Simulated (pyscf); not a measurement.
Cl–Ge:–Cl (SMILES [Cl][Ge][Cl]) [singlet] + H• (SMILES [H]) + NH₃ (SMILES N) → H₂N–Ge•(Cl)–Cl (SMILES [NH2][Ge]([Cl])[Cl]) + H₂ (SMILES [H][H]), a hydrogen abstraction from nitrogen by H• (doublet surface; H–N broken, Ge–N, H–H formed). Optimised with ωB97X-D3(BJ)/def2-SVP in PySCF. Energies in eV from the separated reactants.

Small-basis levels: PySCF, no dispersion term, spherical d functions. Open shells are spin-unrestricted. 

Problem. In single points SVWN5/6-31G*+LANL2DZ puts the saddle at -1.77 eV and the reaction energy at -2.13 eV. Should these be trusted to within a few kcal/mol? Compare with ωB97M-D3(BJ)/def2-TZVP.

Solution. ωB97M-D3(BJ)/def2-TZVP gives ΔE‡ = -0.33 eV and ΔE = -1.63 eV. SVWN5/6-31G*+LANL2DZ lies 1.44 eV under it in the barrier and 0.51 eV under it in the reaction energy, so on this step it does not hold to within 0.13 eV. ωB97M-D3(BJ)/def2-TZVP has limits of its own. On the reactant side the descent ends in an adduct with a Ge–N contact, 1.07 eV under the separated species and 0.66 eV under the saddle at ωB97X-D3(BJ)/def2-TZVP. At ωB97M-D3(BJ) the saddle lies under the separated reactants, which points to a path from their complex (located at ωB97X-D3(BJ) alone). What is counted as formed (Ge–N) is already present as a longer contact in the reactant adduct; forming that adduct is a step of its own. One saddle was located; it need not be the lowest between these sides. In the def2 sets elements up to Kr have no core potential.
